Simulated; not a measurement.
Born–Oppenheimer molecular dynamics of C2H5F (8 atoms, charge 0, multiplicity 1). It starts from a relaxed structure.

Level of theory: RKS BLYP-D4/6-31G* in the program.

| Property | Result |
| --- | --- |
| ensemble | NVE (velocity Verlet) |
| time step | 0.5 fs |
| steps asked | 150 |
| starting velocities drawn for | 500 K |
| seed | 439178 |

First frame:

```xyz
8
Properties=species:S:1:pos:R:3
C -0.439 0.572 -0.268
C 0.386 -0.609 0.235
F 1.689 -0.177 0.553
H -1.463 0.246 -0.520
H 0.019 1.008 -1.170
H -0.504 1.356 0.504
H 0.464 -1.401 -0.534
H -0.060 -1.052 1.145
```

(1) What does the run give?

(2) What happens to the structure?

(3) How do temperature and energy run in time?

Answers

(1) All steps were run.

```json
{
 "steps done": "150",
 "time covered": "75 fs",
 "mean temperature over the second half": "234 K",
 "spread of the potential energy over the second half": "5.0 meV per atom",
 "mean potential energy of the second half above the start": "26.0 meV per atom"
}
```

The conserved energy stayed within 0.41 meV per atom of its start (net change 0.17 meV per atom), so the integration is sound. The temperature averaged 0.47 of the 500 K drawn at the start: a run that starts near a minimum puts about half its kinetic energy into the potential. A run of 0.075 ps of so small a system gives no equilibrium averages.

(2) The same pairs are bonded in the first frame and the last. Pairs count as bonded within 1.25 times the sum of covalent radii (0.12 Å more for H–H). This is one draw of velocities; another would differ in detail.

(3) 
```csv
time (fs),T (K),potential energy less start (eV),conserved less start (meV/atom)
0.0,500,0.000,0.00
3.5,240,0.204,0.34
7.0,248,0.197,0.16
10.5,317,0.142,0.08
14.0,200,0.235,0.36
17.5,317,0.143,0.10
21.0,263,0.185,0.20
24.5,143,0.279,0.34
28.0,216,0.221,0.15
31.5,166,0.262,0.34
35.0,225,0.215,0.23
38.5,196,0.238,0.19
42.0,154,0.271,0.31
45.5,258,0.189,0.14
49.0,157,0.268,0.23
52.5,179,0.251,0.22
56.0,311,0.147,0.08
59.5,228,0.213,0.25
63.0,266,0.183,0.19
66.5,309,0.149,0.14
70.0,233,0.210,0.27
73.5,294,0.161,0.23
```

The run took 2.1 min on 1 thread of Arm Neoverse V1, on a shared host, peak memory 0.081 GiB.
